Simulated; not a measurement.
Program: an electronic-structure code.

Input:

```yaml
crystal:
  periodic: [false, false, false]
  atoms:
    - { symbol: B, position_ang: [0.421656, 1.230949, -0.109885] }
    - { symbol: C, position_ang: [0.269398, -0.311785, -0.255577] }
    - { symbol: "N", position_ang: [-0.529721, -0.99777, 0.761618] }
    - { symbol: H, position_ang: [1.197763, 1.806027, -0.817469] }
    - { symbol: H, position_ang: [-0.260447, 1.870339, 0.640286] }
    - { symbol: H, position_ang: [-0.104802, -0.425133, -1.304327] }
    - { symbol: H, position_ang: [1.271203, -0.767934, -0.299147] }
    - { symbol: H, position_ang: [-0.765974, -1.942379, 0.463981] }
    - { symbol: H, position_ang: [-1.410576, -0.508613, 0.90332] }
basis:
  gaussian: { orbitals: "6-31G*" }
hamiltonian:
  xc: b3lyp
neb:
  order_check: false
  images: 5
  f_tol: 0.05
  max_iterations: 8
  final_atoms:
    - { symbol: B, position_ang: [0.42993875, 1.32291233, -0.19656491] }
    - { symbol: C, position_ang: [0.53423611, -0.100447, -0.41029526] }
    - { symbol: "N", position_ang: [-0.49334201, -0.95876874, 0.29107628] }
    - { symbol: H, position_ang: [1.18053006, 2.11718749, -0.69196662] }
    - { symbol: H, position_ang: [-0.46690778, 1.73181019, 0.52284281] }
    - { symbol: H, position_ang: [-0.10962904, -1.62287683, 0.97810961] }
    - { symbol: H, position_ang: [1.20684763, -0.7339883, -0.98004395] }
    - { symbol: H, position_ang: [-1.10426185, -1.50525539, -0.33221861] }
    - { symbol: H, position_ang: [-1.08891187, -0.29687275, 0.80186066] }
  initial_path: idpp
  optimiser: quickmin
```

Command:

```bash
$ dft run input.yaml --threads 1 --pin off --max-ram 2048MiB --backend cpu --events-out ev --progress --plain --runs-dir out
```

**Question.** What happens when this is run?

**Answer.** The input was rejected before any iteration.

```
Error: YAML parse error: error: line 33 column 14: unknown variant `quickmin`, expected one of quadratic_models, fire, lbfgs
  --> <input>:33:14
   |
31 |     - { symbol: H, position_ang: [-1.08891187, -0.29687275, 0.80186066] }
32 |   initial_path: idpp
33 |   optimiser: quickmin
   |              ^ unknown variant `quickmin`, expected one of quadratic_models, fire, lbfgs
```

The B3LYP/6-31G* path search behind this (9 atoms in its input) lasted 0.04 s of wall time on one thread of Intel Xeon Platinum 8488C (Sapphire Rapids). The host was shared with other jobs. The program was a development build.
